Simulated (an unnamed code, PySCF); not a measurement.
Molecule: 4-fluoropyrimidine, C$_{4}$H$_{3}$FN$_{2}$ (charge 0, singlet). SMILES: Fc1ccncn1
Structure (B3LYP-D3(BJ)/def2-TZVP (unnamed code) minimum search):
```xyz
10

F      1.8406    -1.2300     0.1039
C      0.7293    -0.4946     0.0409
C      0.8300     0.8873     0.1115
C     -0.3750     1.5639     0.0377
N     -1.5485     0.9363    -0.0919
C     -1.4977    -0.3878    -0.1469
N     -0.3977    -1.1451    -0.0857
H      1.7815     1.3867     0.2162
H     -0.4045     2.6467     0.0837
H     -2.4387    -0.9152    -0.2519
```
Unstable Hartree-Fock reference: Fc1ccncn1.

Wanted: enthalpy of formation at 298 K (from the atomisation energy, B3LYP-D3(BJ)/def2-TZVP harmonic zero-point and thermal terms from PySCF, and the atoms' enthalpies of formation in the G2/97 table; no spin-orbit terms, and no core term in the frozen-core levels), in eV. Valence correlation only, unless marked. Open shells are spin-unrestricted. No spin-orbit coupling. Non-relativistic. The coupled-cluster limit lacks core correlation, which all-electron functionals hold. CBS(X,Y): correlation extrapolated as X^-3; Hartree-Fock from the larger set.

```csv
level,program,enthalpy of formation at 298 K (eV)
PBE0-D3(BJ)/def2-TZVPD,unnamed code + dftd3,-1.37
RPA@PBE/cc-pVTZ,unnamed code,3.79
RI-MP2/cc-pVQZ,unnamed code,-1.43
```

Question: Predict the CCSD(T)/CBS(aug-cc-pVTZ,aug-cc-pVQZ) result (unnamed code).

Answer: -0.19 eV, so RI-MP2/cc-pVQZ differs from it by -1.24 eV.
